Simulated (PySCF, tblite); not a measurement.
Isomers of C4H9N2 (doublet state), one GFN2-xTB conformer each. Single-point energies are computed at B3LYP/pcH-1 (PySCF, gas phase, no added dispersion term), electronic only. GFN2-xTB treats the open shell by occupation alone, and not every SCF solution was tested for stability.

Task: Rank them by B3LYP/pcH-1 energy, lowest first (kJ/mol).
A. `[H]/[N:6]=[C:4](/[CH2:3][N:2][CH3:1])[CH3:5]` (doublet state) with C1–N2–C3–C4 -81°, N2–C3–C4–C5 -93°
B. `[CH2:1]=[CH:2][C:3]([NH2:4])[CH2:5][NH2:6]` (doublet state) with C1–C2–C3–N4 179°, C2–C3–C5–N6 173°, C3–C5–N6–H -69° and 173°
C. `[CH3:1]/[N:2]=[CH:3]/[C:4]([CH3:5])[NH2:6]` (doublet state) with N2–C3–C4–C5 177°
D. `[H]/[N:1]=[C:2]\[CH2:3][CH2:4][CH2:5][NH2:6]` (doublet state) with N1–C2–C3–C4 152°, C2–C3–C4–C5 173°, C3–C4–C5–N6 -62°, C4–C5–N6–H 178° and -63°
E. `[H]/[N:6]=[C:4](\[CH:3][NH:2][CH3:1])[CH3:5]` (doublet state) with C1–N2–C3–C4 -166°, N2–C3–C4–C5 3°
F. `[H]/[N:4]=[C:3](/[CH2:2][CH2:1])[CH2:5][NH2:6]` (doublet state) with H–C1–C2–C3 80° and -86°, C1–C2–C3–N4 -92°, C2–C3–C5–N6 -175°, C3–C5–N6–H 59° and -61°

Result: C (0.0), E (32.8), B (42.8), A (117.1), F (121.1), D (126.3).

Neighbours under 21 kJ/mol apart ([H]/N=C(/C)[CH]NC and C=C[C](N)CN; [H]/N=C(\C)C[N]C and [H]/N=C(/C[CH2])CN; [H]/N=C(/C[CH2])CN and [H]/N=[C]\CCCN) can change places with a better method, another conformer or zero-point energy. GFN2-xTB itself gives, in the same order: 0.0, 24.1, 86.1, 95.4, 168.3, 162.2. Both levels put the same isomer lowest; measured from each level's own lowest isomer, the values differ by up to 47.2 kJ/mol ([H]/N=C(/C[CH2])CN: 168.3 against 121.1).

Task: What happens when harmonic zero-point energies from GFN2-xTB frequencies are added?

Result: 
```json
{"SMILES": "C/N=C/[C](C)N", "ZPE (kJ/mol)": "328.6", "electronic (kJ/mol)": "0.0", "with ZPE (kJ/mol)": "0.0"}
{"SMILES": "[H]/N=C(/C)[CH]NC", "ZPE (kJ/mol)": "331.5", "electronic (kJ/mol)": "32.8", "with ZPE (kJ/mol)": "35.6"}
{"SMILES": "C=C[C](N)CN", "ZPE (kJ/mol)": "331.9", "electronic (kJ/mol)": "42.8", "with ZPE (kJ/mol)": "46.0"}
{"SMILES": "[H]/N=C(\\C)C[N]C", "ZPE (kJ/mol)": "327.9", "electronic (kJ/mol)": "117.1", "with ZPE (kJ/mol)": "116.4"}
{"SMILES": "[H]/N=C(/C[CH2])CN", "ZPE (kJ/mol)": "327.9", "electronic (kJ/mol)": "121.1", "with ZPE (kJ/mol)": "120.3"}
{"SMILES": "[H]/N=[C]\\CCCN", "ZPE (kJ/mol)": "330.6", "electronic (kJ/mol)": "126.3", "with ZPE (kJ/mol)": "128.3"}
```

The zero-point energies span 4.0 kJ/mol. The order is unchanged.

Task: As an exercise, what shares would exp(−E/RT) give at 2000 K from these electronic energies alone (no entropy, no degeneracies)?

Result: RT = 16.629 kJ/mol: C/N=C/[C](C)N 82.1 %, [H]/N=C(/C)[CH]NC 11.4 %, C=C[C](N)CN 6.3 %, [H]/N=C(\C)C[N]C 0.1 %, [H]/N=C(/C[CH2])CN 0.1 %, [H]/N=[C]\CCCN under 0.1 %.

Wall times with 15 atoms in the input: PySCF (6 runs), 38 to 91 s each. They ran on one thread of various AMD EPYC and Arm Neoverse processors. The hosts were shared with other jobs.
